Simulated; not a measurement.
# Scan of H₂O⁺, doublet

Starting geometry (PBE0/def2-TZVP stationary point for this spin, not checked as a minimum):

```xyz
3

O     0.0000   -0.0646    0.0000
H     0.0000    0.5128   -0.8211
H     0.0000    0.5128    0.8211
```

From there all distances are scaled together; atoms are numbered as listed. Energies are in kcal/mol, counted from the starting geometry at the same level.

Basis cc-pVDZ. Only valence electrons are correlated (noble-gas cores frozen). Prefix R: restricted or restricted open-shell reference; prefix U: unrestricted. Active spaces: valence = (7e, 6o) chosen from the atoms' valence shells.

Unrestricted rows (U) aren't spin-pure: their determinants' ⟨S²⟩ exceeds S(S+1) by up to 1.81, so they mix in states of higher spin. For open shells CISD is restricted-active-space CI with the open shells as a complete middle space. Runs in a small pair space aren't shown, since their orbitals change along the scan. A value is left out where its run failed or describes another state than the reference as far as symmetry and spin tell, or, spin-broken singlets apart, can't be checked. So is a cluster or MP2 value whose T1 reaches 0.2, or 0.1 on a determinant over 1 eV above the lowest, or whose CCSD ends far below full CI on such a determinant.

Full CI is exact within this basis and frozen core; it isn't the basis-set limit. The frozen core follows each run's orbitals, which can shift R against U totals by a few meV.

```csv
scale of all distances,full CI,unpaired electrons (full CI),error RHF,error RMP2,error CISD,error UCCSD(T),error UCCSDT(Q),error CASSCF (valence space)
0.868,24.2,1.01,-5.9,-0.9,-0.9,-0.1,0.0,0.5
1.000,0.0,1.02,0.0,0.0,0.0,0.0,0.0,0.0
1.115,9.2,1.03,5.2,0.8,1.0,0.1,0.0,-0.8
1.290,42.5,1.05,13.2,2.3,2.9,0.3,0.0,-2.0
1.475,82.8,1.11,22.3,4.7,5.8,1.0,0.0,-3.2
1.723,129.8,1.30,36.0,9.6,11.6,3.4*,0.0,-4.3
1.979,165.5,1.72,52.1,16.3,19.7,4.2*,0.7,-5.0
2.409,201.3,2.66,–,–,–,2.9,0.9,-7.5
```

An asterisk marks runs whose energy the program itself flagged as in doubt.

Unpaired electrons are Σ n²(2−n)² over natural occupations. Errors are those of relative energies. In total energy the starting point itself misses full CI by: RHF 111.4, RMP2 12.3, CISD 4.8, UCCSD(T) 0.3, UCCSDT(Q) 0.0, CASSCF (valence space) 76.6 kcal/mol.

Spread of the error over the points with a reference, to 2.409 (largest less smallest): UCCSDT(Q) 0.9, UCCSD(T) 4.3, CASSCF (valence space) 8.0, RMP2 17.2 (7 of 8 points), CISD 20.6 (7 of 8 points), RHF 57.9 (7 of 8 points) kcal/mol.

Going outwards, the relative energy of RHF first misses by more than 1.0 kcal/mol at 1.115.

Going outwards, the relative energy of RMP2 first misses by more than 1.0 kcal/mol at 1.290.

Going outwards, the relative energy of UCCSD(T) first misses by more than 1.0 kcal/mol at 1.723.

Going outwards, the relative energy of CASSCF (valence space) first misses by more than 1.0 kcal/mol at 1.290.

CASSCF lacks dynamic correlation, of which the bound molecule has more, so its curve rises 7.5 kcal/mol too little out to 2.409.

Run times: 160 timed runs behind this (inputs of 3 atoms) took 0.12 to 53 s of wall time each (median 0.57 s), on one thread of AMD EPYC 7R13. For example: PBE/cc-pVDZ (8 runs), 0.24 to 1.4 s each; PBE0/cc-pVDZ (8 runs), 0.27 to 1.1 s each; CCSD(T)/cc-pVDZ (16 runs), 0.57 to 2.4 s each; CCSDT(Q)/cc-pVDZ (16 runs), 2.6 to 34 s each. Launch command: `dft run in.yaml --threads 1 --pin off --events-out ev --progress --plain --max-ram 2393MiB`. Each time covers all that its run computed. The hosts were shared, so the times are rough. The program was a development build.
